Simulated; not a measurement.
## Smallest direct gap on the k points sampled of skutterudite CoSb3 at several levels of theory

No measured value is used here.

```tsv
level (code)	value (eV)	cell (Å³/atom)
LDA+SOC	0.11	23.06
BLYP	?	23.06
PBE-D4	0.26	22.82
PBEsol-D3(BJ)	0.39	21.88
rVV10	0.06	24.44
r²SCAN+rVV10	0.48	22.93
B3LYP (VWN-RPA form)	?	23.06
```

Task: Fill in the missing entries.

Result: 
- BLYP, value (eV): 0.15
- B3LYP (VWN-RPA form), value (eV): 1.02

Computed values are for a static lattice. Spin–orbit coupling is included only where a level's name says +SOC; with heavier elements it mostly lowers gaps and can invert bands. The crystal itself was run without spin with BLYP, PBE-D4, PBEsol-D3(BJ), rVV10, r²SCAN+rVV10, B3LYP (VWN-RPA form); a magnetic state was not tried in these runs. Values are at the level's own relaxed cell; LDA+SOC at the measured cell (atoms relaxed with PBEsol); BLYP at the measured cell (atoms relaxed with PBEsol); B3LYP (VWN-RPA form) at the measured cell (atoms relaxed with PBEsol). Cutoffs and k meshes differ between the levels. The program's density-functional and Hartree–Fock values are scalar-relativistic unless marked +SOC, with PAW data made under PBE.
